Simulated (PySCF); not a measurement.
CH4O, charge -1, doublet, at the geometry of the source list (a state made from the parent by changing its charge; the spin is typed, not shown lowest) (in this run its highest filled SCF level lies above zero, so its values depend strongly on the basis, on diffuse functions most of all); MP2/6-31G (PySCF).

The PySCF input:
```python
from pyscf import gto, scf, mp

mol = gto.M(
    atom='''
C    -0.362900    0.007400    0.017200
O     0.906800   -0.437700   -0.394800
H    -0.496800   -0.095100    1.099400
H    -1.089800   -0.623700   -0.490200
H    -0.538300    1.050700   -0.266200
H     1.581000    0.098500    0.034600
''',
    basis='6-31g',
    charge=-1,
    spin=1,
    verbose=4,
)

mf = scf.UHF(mol)
mf.kernel()

pt = mp.MP2(mf)
pt.kernel()
print('E(MP2) = %.10f' % pt.e_tot)
mf.analyze()
```

Question: What does PySCF print? Leave out banner, timings and long lists.

Answer: 
```
PySCF version 2.14.0

[INPUT] verbose = 4
[INPUT] num. atoms = 6
[INPUT] num. electrons = 19
[INPUT] charge = -1
[INPUT] spin (= nelec alpha-beta = 2S) = 1
[INPUT] symmetry False subgroup None
[INPUT] Mole.unit = angstrom
[INPUT] Symbol           X                Y                Z      unit          X                Y                Z       unit  Magmom
[INPUT]  1 C     -0.362900000000   0.007400000000   0.017200000000 AA   -0.685781610605   0.013983973322   0.032503289343 Bohr   0.0
[INPUT]  2 O      0.906800000000  -0.437700000000  -0.394800000000 AA    1.713603649756  -0.827133124722  -0.746063873978 Bohr   0.0
[INPUT]  3 H     -0.496800000000  -0.095100000000   1.099400000000 AA   -0.938815938684  -0.179712954446   2.077564901347 Bohr   0.0
[INPUT]  4 H     -1.089800000000  -0.623700000000  -0.490200000000 AA   -2.059423530551  -1.178622183891  -0.926343746262 Bohr   0.0
[INPUT]  5 H     -0.538300000000   1.050700000000  -0.266200000000 AA   -1.017239572853   1.985535239081  -0.503045094359 Bohr   0.0
[INPUT]  6 H      1.581000000000   0.098500000000   0.034600000000 AA    2.987657002937   0.186138023270   0.065384523910 Bohr   0.0

nuclear repulsion = 40.5111353451737
number of shells = 18
number of NR pGTOs = 60
number of NR cGTOs = 26
basis = 6-31g
ecp = {}

******** <class 'pyscf.scf.uhf.UHF'> ********
method = UHF
initial guess = minao
damping factor = 0
level_shift factor = 0
DIIS = <class 'pyscf.scf.diis.CDIIS'>
diis_start_cycle = 1
diis_space = 8
diis_damp = 0
SCF conv_tol = 1e-09
SCF conv_tol_grad = None
SCF max_cycles = 50
direct_scf = True
direct_scf_tol = 1e-13
number electrons alpha = 10  beta = 9
Set gradient conv threshold to 3.16228e-05
init E= -115.062693642123

cycle= 1 E= -114.713298907814  delta_E= 0.349  |g|= 0.382  |ddm|= 3.78
cycle= 2 E= -114.757875584588  delta_E= -0.0446  |g|= 0.256  |ddm|= 1.19
cycle= 3 E= -114.782543504737  delta_E= -0.0247  |g|= 0.0259  |ddm|= 0.425
cycle= 4 E= -114.783712840929  delta_E= -0.00117  |g|= 0.00955  |ddm|= 0.228
cycle= 5 E= -114.784051277305  delta_E= -0.000338  |g|= 0.00572  |ddm|= 0.183
cycle= 6 E= -114.78418996066  delta_E= -0.000139  |g|= 0.00316  |ddm|= 0.138
cycle= 7 E= -114.784258650354  delta_E= -6.87e-05  |g|= 0.00139  |ddm|= 0.143
cycle= 8 E= -114.784272558913  delta_E= -1.39e-05  |g|= 0.000628  |ddm|= 0.0789
cycle= 9 E= -114.784275586614  delta_E= -3.03e-06  |g|= 0.000245  |ddm|= 0.0444
cycle= 10 E= -114.784275978655  delta_E= -3.92e-07  |g|= 6.74e-05  |ddm|= 0.016
cycle= 11 E= -114.784276000843  delta_E= -2.22e-08  |g|= 2.17e-05  |ddm|= 0.00384
cycle= 12 E= -114.784276002049  delta_E= -1.21e-09  |g|= 1.07e-05  |ddm|= 0.00042
cycle= 13 E= -114.784276002399  delta_E= -3.5e-10  |g|= 5.27e-06  |ddm|= 0.000391
Extra cycle  E= -114.784276002448  delta_E= -4.84e-11  |g|= 3.78e-06  |ddm|= 5.33e-05
converged SCF energy = -114.784276002448  <S^2> = 0.75370195  2S+1 = 2.0036985

******** <class 'pyscf.mp.ump2.UMP2'> ********
nocc = (np.int64(10), np.int64(9)), nmo = (26, 26)
E(UMP2) = -115.009405910137  E_corr = -0.225129907689389
E(SCS-UMP2) = -115.008366502073  E_corr = -0.224090499625456
E_corr(same-spin) = -0.0531523726174744
E_corr(oppo-spin) = -0.171977535071915
E(MP2) = -115.0094059101
**** SCF Summaries ****
Total Energy =                        -114.784276002447768
Nuclear Repulsion Energy =              40.511135345173670
One-electron Energy =                 -241.750370746602101
Two-electron Energy =                   86.454959398980648
Two-electron Coulomb Energy =          101.514914805296229
DFT Exchange-Correlation Energy =      -15.059955406315581
**** MO energy ****
                             alpha | beta                alpha | beta
MO #1   energy= -20.2452938437176  | -20.2324236335579  occ= 1 | 1
MO #2   energy= -11.0328559267855  | -11.0306790825535  occ= 1 | 1
MO #3   energy= -1.08515497111596  | -1.04924829341664  occ= 1 | 1
MO #4   energy= -0.689435337612875 | -0.670711879345179 occ= 1 | 1
MO #5   energy= -0.427225446916569 | -0.403801309457142 occ= 1 | 1
MO #6   energy= -0.372683454219531 | -0.367985605981345 occ= 1 | 1
MO #7   energy= -0.329448662233743 | -0.318157480732399 occ= 1 | 1
MO #8   energy= -0.232353959697987 | -0.214522082848245 occ= 1 | 1
MO #9   energy= -0.167037532607214 | -0.154671513520209 occ= 1 | 1
MO #10  energy= 0.183226944297293  | 0.45959839057438   occ= 1 | 0
MO #11  energy= 0.456219587121216  | 0.523728377574423  occ= 0 | 0
MO #12  energy= 0.520843908601614  | 0.535112879952802  occ= 0 | 0
MO #13  energy= 0.528769176264888  | 0.554310892991508  occ= 0 | 0
MO #14  energy= 0.60024872304013   | 0.652376962020039  occ= 0 | 0
MO #15  energy= 1.00885093523586   | 1.01802951806845   occ= 0 | 0
MO #16  energy= 1.010274660795     | 1.02458114233817   occ= 0 | 0
MO #17  energy= 1.04945079679514   | 1.06362625116306   occ= 0 | 0
MO #18  energy= 1.37047078925746   | 1.37674155915793   occ= 0 | 0

To work with the spin densities directly, `use mulliken_meta_spin()` only printing them here.

 ** Mulliken spin pop alpha/beta on meta-lowdin orthogonal AOs **
 ** Mulliken Spin Density (per AO)  **
spin_pop of  0 C 1s       -0.00000
spin_pop of  0 C 2s        0.00832
spin_pop of  0 C 3s        0.00063
spin_pop of  0 C 2px       0.08711
spin_pop of  0 C 2py       0.01436
spin_pop of  0 C 2pz       0.01178
spin_pop of  0 C 3px       0.01873
spin_pop of  0 C 3py       0.00005
spin_pop of  0 C 3pz       0.00009
spin_pop of  1 O 1s       -0.00000
spin_pop of  1 O 2s        0.09839
spin_pop of  1 O 3s        0.01979
spin_pop of  1 O 2px      -0.00735
spin_pop of  1 O 2py       0.04950
spin_pop of  1 O 2pz       0.03475
spin_pop of  1 O 3px       0.00311
spin_pop of  1 O 3py       0.00454
spin_pop of  1 O 3pz       0.00273
spin_pop of  2 H 1s        0.00888
spin_pop of  2 H 2s        0.01185
spin_pop of  3 H 1s       -0.00666
spin_pop of  3 H 2s        0.00271
spin_pop of  4 H 1s        0.00888
spin_pop of  4 H 2s        0.01185
spin_pop of  5 H 1s        0.43772
spin_pop of  5 H 2s        0.17825
 ** Mulliken Spin Density (per atom)  **
spin density of  0 C =      0.14107
spin density of  1 O =      0.20545
spin density of  2 H =      0.02074
spin density of  3 H =     -0.00395
spin density of  4 H =      0.02073
spin density of  5 H =      0.61596
 ** Mulliken pop alpha/beta on meta-lowdin orthogonal AOs **
 ** Mulliken pop       alpha | beta **
pop of  0 C 1s        0.99999 | 0.99999
pop of  0 C 2s        0.50071 | 0.49239
pop of  0 C 3s        0.00246 | 0.00183
pop of  0 C 2px       0.52948 | 0.44237
pop of  0 C 2py       0.53853 | 0.52417
pop of  0 C 2pz       0.53790 | 0.52612
pop of  0 C 3px       0.02177 | 0.00304
pop of  0 C 3py       0.00308 | 0.00303
pop of  0 C 3pz       0.00305 | 0.00295
pop of  1 O 1s        0.99999 | 1.00000
pop of  1 O 2s        0.90912 | 0.81073
pop of  1 O 3s        0.02188 | 0.00209
pop of  1 O 2px       0.61915 | 0.62650
pop of  1 O 2py       0.94129 | 0.89180
pop of  1 O 2pz       0.95065 | 0.91590
pop of  1 O 3px       0.00419 | 0.00108
pop of  1 O 3py       0.00799 | 0.00345
pop of  1 O 3pz       0.00661 | 0.00388
pop of  2 H 1s        0.48700 | 0.47811
pop of  2 H 2s        0.01483 | 0.00298
pop of  3 H 1s        0.47024 | 0.47690
pop of  3 H 2s        0.00553 | 0.00282
pop of  4 H 1s        0.48699 | 0.47811
pop of  4 H 2s        0.01483 | 0.00298
pop of  5 H 1s        0.73632 | 0.29860
pop of  5 H 2s        0.18643 | 0.00818
In total            10.00000 | 9.00000
 ** Mulliken atomic charges   ( Nelec_alpha | Nelec_beta ) **
charge of  0C =     -0.13286  (     3.13696      2.99589 )
charge of  1O =     -0.71629  (     4.46087      4.25542 )
charge of  2H =      0.01708  (     0.50183      0.48109 )
charge of  3H =      0.04451  (     0.47577      0.47972 )
charge of  4H =      0.01709  (     0.50182      0.48109 )
charge of  5H =     -0.22954  (     0.92275      0.30679 )

WARN: System has nonzero charge -1; the dipole moment is origin-dependent.
Location of origin: [0. 0. 0.]

Dipole moment(X, Y, Z, Debye): -5.56229,  0.71860,  0.77191
```
